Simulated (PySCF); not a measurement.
Excitations are Tamm–Dancoff values on a coarser integration grid. The basis has no diffuse functions, so Rydberg states are missing or too high.

Z-matrix (Å, degrees):
```
C
H 1 1.1034
C 1 1.5350 2 118.57
H 3 1.0997 1 114.05 2 -66.64
H 3 1.1007 4 109.36 1 -129.77
C 3 1.5350 4 113.89 5 -128.37
C 6 1.3612 3 107.63 4 -64.07
H 7 1.0954 6 121.54 3 -164.47
C 6 1.5177 7 113.54 8 -49.92
H 9 1.0990 6 114.05 7 47.01
H 9 1.1011 10 109.19 6 -130.46
C 7 1.5342 8 119.83 6 -137.27
H 12 1.1025 7 109.08 8 6.42
H 12 1.1058 13 107.08 7 129.18
C 1 1.5826 2 112.70 12 -130.79
H 15 1.1012 1 109.23 2 -36.27
H 15 1.1015 16 107.77 1 -121.94
```
Charge 0, multiplicity 1.

Q: What LUMO, S1 excitation (TDA) and HOMO does PBE0-D3(BJ)/def2-TZVP // B3LYP-D3(BJ)/def2-SVP run with PySCF give?

A: 
| Quantity | Result |
|---|---|
| LUMO | -1.15 eV |
| S1 excitation (TDA) | 4.48 eV |
| HOMO | -5.91 eV |
